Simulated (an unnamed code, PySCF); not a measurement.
Process, species as SMILES: CC(N)=O + 4 [H][H] (H2) -> 2 C (CH4) + N (NH3) + O (H2O)
Each molecule is optimised on its own at B3LYP-D3(BJ)/def2-TZVP (unnamed code), one conformer each, not searched for the lowest.
Geometry of the first species:
```
C
O 1 1.2153
N 1 1.3630 2 122.17
H 3 1.0030 1 122.47 2 -179.98
H 3 1.0062 4 119.16 1 -179.92
C 1 1.5156 2 122.10 3 -179.97
H 6 1.0899 1 108.49 2 -57.78
H 6 1.0899 7 109.20 1 124.50
H 6 1.0900 7 107.54 8 118.34
```
Charge 0, spin multiplicity 1.

Wanted: energy of full hydrogenation (enthalpy at 298 K, with B3LYP-D3(BJ) rigid-rotor harmonic-oscillator terms from PySCF), in kcal/mol. Valence correlation only, unless marked. No spin-orbit coupling. Non-relativistic. CBS(X,Y): correlation extrapolated as X^-3; Hartree-Fock from the larger set. The bracket is a focal-point correction in the basis named.

From measured enthalpies of formation at 298 K: -47.3 kcal/mol (CC(N)=O -57.0, G2/97 table; [H][H] (H2) 0.0, ATcT 1.112; C (CH4) -17.8, ATcT 1.112; N (NH3) -10.9, ATcT 1.112; O (H2O) -57.8, ATcT 1.112). It holds spin-orbit effects, and any other conformers, which the calculations lack, and core correlation, which the frozen-core levels lack. This is an older compilation, not checked against later work.

```
level                                                                 program  energy of full hydrogenation (kcal/mol)  error against measurement
-------------------------------------------------------------  --------------  ---------------------------------------  -------------------------
HF/cc-pVDZ                                                            unnamed                                    -51.2                       -3.9
revPBE-D4/def2-TZVPD                                          unnamed + dftd4                                    -36.8                       10.5
PBE0-D3(BJ)/def2-TZVP                                         unnamed + dftd3                                    -45.2                        2.1
LC-wPBE/def2-TZVPD                                                    unnamed                                    -49.5                       -2.2
B2GP-PLYP/def2-TZVPD                                                  unnamed                                    -45.5                        1.8
RI-MP2/aug-cc-pVTZ                                                    unnamed                                    -48.5                       -1.2
SCS-MP2/cc-pVTZ                                                       unnamed                                    -46.1                        1.2
CCSD/6-31G                                                            unnamed                                    -33.4                       13.9
CCSD(T)/cc-pVDZ                                                         PySCF                                    -41.4                        5.9
RI-MP2/CBS(aug-cc-pVTZ,aug-cc-pVQZ)+[CCSD(T)-MP2]/aug-cc-pVTZ         unnamed                                    -48.8                       -1.5
```
